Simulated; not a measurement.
Pulling on the C1–N2 bond in CN (multiplicity 2 held). Energies count from the point at 1.162 Å.


Restricted levels (R-, RO-) in cc, def2 and unpolarised 6-31G sets keep to the state of the molecule at rest. Unrestricted levels (U-) break spin symmetry where that is lower. Full CI gives the lowest state of the spin. Curves can end on different states.

Correlated levels freeze the cores.

Codes used: unnamed code (Gaussian orbitals). Each number belongs to the level named beside it.

Energies in kcal/mol.

| R (Å) | RO-HF/6-31G | U-HF/6-31G | RO-MP2/6-31G | U-MP2/6-31G | U-SCS-MP2/6-31G | FCI/6-31G |
|---|---|---|---|---|---|---|
| 0.930 | 124.8 | 134.5 | 159.9 | 138.2 | 136.2 | 158.6 |
| 1.046 | 21.2 | 28.3 | 40.4 | 23.3 | 22.3 | 38.6 |
| 1.162 | 0.0 | 0.0 | 0.0 | 0.0 | 0.0 | 0.0 |
| 1.278 | 18.9 | 4.1 | -4.2 | 17.7 | 18.2 | 1.4 |
| 1.395 | 53.7 | 20.1 | 6.1 | 43.3 | 43.8 | 20.7 |
| 1.569 | 107.0 | 49.3 | 49.1 | 79.5 | 79.4 | 59.1 |
| 1.743 | 157.3 | 66.5 | 86.0 | 106.7 | 104.1 | 92.3 |
| 2.034 | 214.6 | 67.9 | 196.3 | 126.2 | 124.2 | 122.0 |
| 2.324 | 245.3 | 65.2 | 243.1 | 126.2 | 123.9 | 135.3 |
| 2.673 | 270.0 | 63.1 | 264.5 | 125.2 | 122.7 | 140.7 |
| 3.138 | 291.6 | 62.2 | 269.8 | 124.8 | 122.2 | 142.6 |
| 3.719 | 307.7 | 62.0 | 258.3 | 124.8 | 122.2 | 143.3 |
| 4.649 | 321.3 | 62.1 | 222.7 | 125.0 | 122.4 | 143.6 |

Doubts at one or more of the structures used: a restricted determinant that unrestricted orbitals would lower (RO-HF/6-31G, RO-MP2/6-31G); a spin-contaminated determinant (U-HF/6-31G, U-MP2/6-31G, U-SCS-MP2/6-31G).

The program is an electronic-structure code.
